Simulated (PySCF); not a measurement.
C$_{2}$H$_{6}$S, triplet, at the geometry of the source list (a higher spin typed on purpose: for a closed-shell molecule this is an excited state); PySCF with CCSD(T)/6-31G*.

Here is a job for PySCF.
```python
from pyscf import gto, scf, cc

mol = gto.M(
    atom='''
C    -0.796400    0.530100    0.058400
C     0.097000   -0.677100   -0.148800
S     1.717100   -0.490700    0.676100
H    -1.760700    0.360400   -0.415800
H    -0.347600    1.420800   -0.377000
H    -0.954600    0.706700    1.119700
H    -0.337100   -1.569400    0.301600
H     0.279900   -0.866700   -1.206700
H     2.102400    0.586000   -0.007400
''',
    basis='6-31g*',
    charge=0,
    spin=2,
    verbose=4,
)

mf = scf.UHF(mol)
mf.kernel()

mycc = cc.CCSD(mf, frozen=7)
mycc.kernel()
et = mycc.ccsd_t()
print('E(CCSD(T)) = %.10f' % (mycc.e_tot + et))
```

Task: What does PySCF print? Leave out banner, timings and long lists.

Result: 
```
PySCF version 2.14.0

[INPUT] verbose = 4
[INPUT] num. atoms = 9
[INPUT] num. electrons = 34
[INPUT] charge = 0
[INPUT] spin (= nelec alpha-beta = 2S) = 2
[INPUT] symmetry False subgroup None
[INPUT] Mole.unit = angstrom
[INPUT] Symbol           X                Y                Z      unit          X                Y                Z       unit  Magmom
[INPUT]  1 C     -0.796400000000   0.530100000000   0.058400000000 AA   -1.504977885604   1.001743818632   0.110360005675 Bohr   0.0
[INPUT]  2 C      0.097000000000  -0.677100000000  -0.148800000000 AA    0.183303434083  -1.279533558943  -0.281191247335 Bohr   0.0
[INPUT]  3 S      1.717100000000  -0.490700000000   0.676100000000 AA    3.244848728491  -0.927288609324   1.277643832818 Bohr   0.0
[INPUT]  4 H     -1.760700000000   0.360400000000  -0.415800000000 AA   -3.327240787522   0.681057295293  -0.785748122594 Bohr   0.0
[INPUT]  5 H     -0.347600000000   1.420800000000  -0.377000000000 AA   -0.656868800899   2.684922877782  -0.712426748961 Bohr   0.0
[INPUT]  6 H     -0.954600000000   0.706700000000   1.119700000000 AA   -1.803932558510   1.335469452230   2.115926341675 Bohr   0.0
[INPUT]  7 H     -0.337100000000  -1.569400000000   0.301600000000 AA   -0.637026676591  -2.965736179892   0.569941399169 Bohr   0.0
[INPUT]  8 H      0.279900000000  -0.866700000000  -1.206700000000 AA    0.528934342266  -1.637825632161  -2.280332514513 Bohr   0.0
[INPUT]  9 H      2.102400000000   0.586000000000  -0.007400000000 AA    3.972960204286   1.107379508995  -0.013983973322 Bohr   0.0

nuclear repulsion = 107.673407902493
number of shells = 32
number of NR pGTOs = 129
number of NR cGTOs = 58
basis = 6-31g*
ecp = {}

******** <class 'pyscf.scf.uhf.UHF'> ********
method = UHF
initial guess = minao
damping factor = 0
level_shift factor = 0
DIIS = <class 'pyscf.scf.diis.CDIIS'>
diis_start_cycle = 1
diis_space = 8
diis_damp = 0
SCF conv_tol = 1e-09
SCF conv_tol_grad = None
SCF max_cycles = 50
direct_scf = True
direct_scf_tol = 1e-13
number electrons alpha = 18  beta = 16
Set gradient conv threshold to 3.16228e-05
init E= -476.966344507224

cycle= 1 E= -476.47237267342  delta_E= 0.494  |g|= 0.227  |ddm|= 4.14
cycle= 2 E= -476.525600522825  delta_E= -0.0532  |g|= 0.0954  |ddm|= 0.733
cycle= 3 E= -476.535345903897  delta_E= -0.00975  |g|= 0.0414  |ddm|= 0.363
cycle= 4 E= -476.538280739215  delta_E= -0.00293  |g|= 0.0146  |ddm|= 0.286
cycle= 5 E= -476.538863415448  delta_E= -0.000583  |g|= 0.00615  |ddm|= 0.182
cycle= 6 E= -476.538991278456  delta_E= -0.000128  |g|= 0.00349  |ddm|= 0.105
cycle= 7 E= -476.539056604747  delta_E= -6.53e-05  |g|= 0.00263  |ddm|= 0.0842
cycle= 8 E= -476.539104194233  delta_E= -4.76e-05  |g|= 0.00211  |ddm|= 0.0757
cycle= 9 E= -476.539148387458  delta_E= -4.42e-05  |g|= 0.00174  |ddm|= 0.0835
cycle= 10 E= -476.539195681769  delta_E= -4.73e-05  |g|= 0.00122  |ddm|= 0.118
cycle= 11 E= -476.539228744796  delta_E= -3.31e-05  |g|= 0.000493  |ddm|= 0.158
cycle= 12 E= -476.539232041514  delta_E= -3.3e-06  |g|= 0.000188  |ddm|= 0.0545
cycle= 13 E= -476.539232225043  delta_E= -1.84e-07  |g|= 8.89e-05  |ddm|= 0.00859
cycle= 14 E= -476.539232262402  delta_E= -3.74e-08  |g|= 5.43e-05  |ddm|= 0.00515
cycle= 15 E= -476.539232274677  delta_E= -1.23e-08  |g|= 3.61e-05  |ddm|= 0.0011
cycle= 16 E= -476.539232281627  delta_E= -6.95e-09  |g|= 2.49e-05  |ddm|= 0.00067
cycle= 17 E= -476.53923228629  delta_E= -4.66e-09  |g|= 1.38e-05  |ddm|= 0.000519
cycle= 18 E= -476.53923228794  delta_E= -1.65e-09  |g|= 6.1e-06  |ddm|= 0.000301
cycle= 19 E= -476.539232288146  delta_E= -2.07e-10  |g|= 3.26e-06  |ddm|= 8.71e-05
Extra cycle  E= -476.539232288174  delta_E= -2.74e-11  |g|= 2.42e-06  |ddm|= 2.89e-05
converged SCF energy = -476.539232288174  <S^2> = 2.0168622  2S+1 = 3.0112205

******** <class 'pyscf.cc.uccsd.UCCSD'> ********
CC2 = 0
CCSD nocc = (np.int64(11), np.int64(9)), nmo = (51, 51)
frozen orbitals 7
max_cycle = 50
direct = 0
conv_tol = 1e-07
conv_tol_normt = 1e-06
diis_space = 6
diis_start_cycle = 0
diis_start_energy_diff = 1e+09
Init t2, MP2 energy = -0.366458516762285
Init E_corr(UCCSD) = -0.366458516772504
cycle = 1  E_corr(UCCSD) = -0.397718838384198  dE = -0.0312603216  norm(t1,t2) = 0.0785474
cycle = 2  E_corr(UCCSD) = -0.40869941845069  dE = -0.0109805801  norm(t1,t2) = 0.0263864
cycle = 3  E_corr(UCCSD) = -0.413110903151247  dE = -0.0044114847  norm(t1,t2) = 0.0141559
cycle = 4  E_corr(UCCSD) = -0.413841168862483  dE = -0.000730265711  norm(t1,t2) = 0.00550973
cycle = 5  E_corr(UCCSD) = -0.413609835026436  dE = 0.000231333836  norm(t1,t2) = 0.00390487
cycle = 6  E_corr(UCCSD) = -0.413614628836336  dE = -4.7938099e-06  norm(t1,t2) = 0.00234172
cycle = 7  E_corr(UCCSD) = -0.413681340562562  dE = -6.67117262e-05  norm(t1,t2) = 0.00165563
cycle = 8  E_corr(UCCSD) = -0.4136859938493  dE = -4.65328674e-06  norm(t1,t2) = 0.00105314
cycle = 9  E_corr(UCCSD) = -0.413683403228569  dE = 2.59062073e-06  norm(t1,t2) = 0.000571834
cycle = 10  E_corr(UCCSD) = -0.41367104396553  dE = 1.2359263e-05  norm(t1,t2) = 0.000239528
cycle = 11  E_corr(UCCSD) = -0.413668139944491  dE = 2.90402104e-06  norm(t1,t2) = 0.000109821
cycle = 12  E_corr(UCCSD) = -0.413666797863682  dE = 1.34208081e-06  norm(t1,t2) = 4.95181e-05
cycle = 13  E_corr(UCCSD) = -0.413666318563788  dE = 4.79299894e-07  norm(t1,t2) = 2.47418e-05
cycle = 14  E_corr(UCCSD) = -0.4136662315264  dE = 8.70373884e-08  norm(t1,t2) = 9.00554e-06
cycle = 15  E_corr(UCCSD) = -0.413665989101859  dE = 2.4242454e-07  norm(t1,t2) = 5.5153e-06
cycle = 16  E_corr(UCCSD) = -0.413665981367467  dE = 7.73439279e-09  norm(t1,t2) = 3.21707e-06
cycle = 17  E_corr(UCCSD) = -0.413666036842425  dE = -5.54749581e-08  norm(t1,t2) = 2.05224e-06
cycle = 18  E_corr(UCCSD) = -0.413666065996209  dE = -2.91537845e-08  norm(t1,t2) = 1.17602e-06
cycle = 19  E_corr(UCCSD) = -0.413666067851879  dE = -1.85566962e-09  norm(t1,t2) = 7.03191e-07
UCCSD converged
E(UCCSD) = -476.9528983560256  E_corr = -0.4136660678518788
UCCSD(T) correction = -0.0114259055146977
E(CCSD(T)) = -476.9643242615
```
